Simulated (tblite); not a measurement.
All values are computed: GFN2-xTB (tblite) harmonic vibrations without scaling, gas phase. The method is semi-empirical: single wavenumbers can be off by several per cent or more. Modes of hydrogen on phosphorus and silicon can be 10 to 20 % off. One conformer each. Thermal functions are those of the rigid rotor and harmonic oscillator, without mixing of conformers.

Question: Order these by their zero-point energy, highest first (kcal/mol).
A. `C1OCOCO1`
B. `CO[SiH2]N[SiH3]`
C. `PCP1CC1`
D. `C=C(F)F`
E. `O=C1CCP(C[SiH3])CC1`
F. `C=C([S-])CO`
G. `C=C(CCl)C=C`

Answer: E (107.3), G (63.9), C (61.6), B (60.9), A (59.2), F (44.7), D (22.1).

```
             SMILES  atoms  mass (u)  symmetry number  modes under 300 cm⁻¹  ZPE (kcal/mol)  S translation (cal/(mol K))  S rotation  S vibration      S    Cp
O=C1CCP(C[SiH3])CC1     22    160.05                1                     8           107.3                         41.1        30.3         34.1  105.5  44.8
        C=CC(=C)CCl     13    102.02                1                     4            63.9                         39.8        27.5         15.6   83.0  26.3
            PCP1CC1     13    106.01                1                     5            61.6                         39.9        27.1         14.4   81.4  26.6
    CO[SiH2]N[SiH3]     14    107.02                1                     8            60.9                         39.9        27.2         27.8   95.0  33.6
           C1OCOCO1     12     90.03                3                     2            59.2                         39.4        23.6          6.5   69.5  20.3
        C=C([S-])CO     10     89.01                1                     1            44.7                         39.4        26.3         11.3   77.0  21.5
            C=C(F)F      6     64.01                2                     0            22.1                         38.4        22.4          3.1   63.9  14.6
```

Entropies and Cp are for 298.15 K and 1 bar.

One of the runs behind this, the GFN2-xTB harmonic vibrations run (14 atoms in its input), took 0.37 s (wall time) on one thread of Arm Neoverse V1, with a peak memory of 0.18 GiB. The host was shared with other jobs.
